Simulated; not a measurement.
System: silicon atom, Si, charge 0, multiplicity 3.

Wanted: electron affinity (to the quartet state of charge -1; a negative value means that the extra electron is unbound and the number depends on the basis; each state is the SCF solution reached for its spin), in eV. Cores are frozen in the correlated levels unless marked. UHF or UKS for open shells. No spin-orbit coupling. Non-relativistic. Anions need diffuse functions: aug- sets have them; def2-D sets add few. CBS(X,Y): correlation extrapolated as X^-3; Hartree-Fock from the larger set.

CCSD(T)/CBS(aug-cc-pV(T+d)Z,aug-cc-pV(Q+d)Z) gives 1.42 eV.

**Question.** Another calculation gave 1.04 eV. Which level was it?
(A) PBE/def2-TZVPD
(B) r2SCAN/def2-TZVPD
(C) wB97M-V/def2-TZVPD

**Answer.** C, wB97M-V/def2-TZVPD. The others give 1.22 (PBE), 1.34 (r2SCAN) eV.
